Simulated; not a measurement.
## How the smallest direct gap on the k points sampled of zinc-blende BAs moves with the method

No measured gap is used here.

All levels are at the same measured cell (a = 4.777 Å).

Problem. Put these levels in order of the smallest direct gap on the k points sampled that they give for zinc-blende BAs, smallest first: B3LYP (VWN-RPA form), G0W0@PBEsol, Hartree–Fock.

Solution. G0W0@PBEsol (4.15 eV), B3LYP (VWN-RPA form) (4.57 eV), Hartree–Fock (9.97 eV)

At these levels the smallest gap is indirect and lower: G0W0@PBEsol 1.94, Hartree–Fock 7.25, B3LYP (VWN-RPA form) 2.47 eV. Computed values are for a static lattice. Spin–orbit coupling is included only where a level's name says +SOC; with heavier elements it mostly lowers gaps and can invert bands.  Values are at the measured cell. The program's density-functional and Hartree–Fock values are scalar-relativistic unless marked +SOC, with PAW data made under PBE.
